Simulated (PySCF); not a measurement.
# Heteronuclear NMR

Mapped SMILES: `[O:1]=[C:2]1[CH:3]=[CH:4][C:5](=[O:6])[NH:7]1`. Each H is labelled by its parent atom.

All values are calculated (PySCF 2.14.0 with density-fitted response routines): coordinates at the PBE0-D3(BJ)/def2-TZVP level, GIAO B97-2/pcSseg-2 shieldings. No solvent model, relativity neglected, one conformer, fast rotation and ring inversion assumed for equivalent nuclei.

(1) What are the 15N shifts?

(2) What are the 17O shifts?

Results:

(1) 
```csv
atoms,environment,σ (ppm),δ (ppm)
N7,amide-type nitrogen,97.0,-239.0
```

Shieldings were converted by a linear fit to measured shifts: 15N (scatter 6.4 ppm rms vs CH3NO2, solution or neat liquid). Occasional misses reach two or three times the rms, and more in compound classes unlike the fitted ones.

On a 300 MHz spectrometer 15N resonates near 30.4 MHz, so 1 ppm is 30.4 Hz.

(2) 
| atoms | environment | σ (ppm) | δ (ppm) |
| --- | --- | --- | --- |
| O1/O6 | amide-type carbonyl oxygen | -162.8 | 428.2 |

Shieldings were converted by a linear fit to measured shifts: 17O: δ = 274.03 − 0.947σ (rms 12.2 ppm, 99 shifts vs liquid water, solution or neat liquid). A few per cent of atoms miss by over 2 rms, more outside the fitted compound classes.

On a 500 MHz spectrometer 17O resonates near 67.8 MHz, so 1 ppm is 67.8 Hz.

Hydrogen bonding in solution shields acid and N–H amide carbonyl oxygens by tens of ppm.

The B97-2/pcSseg-2 NMR shielding run behind this (10 atoms in its input) took 16 s of wall time on 2 threads of Intel Xeon 6975P-C, with a peak memory of 1.9 GiB. The host was shared, so the time is rough.
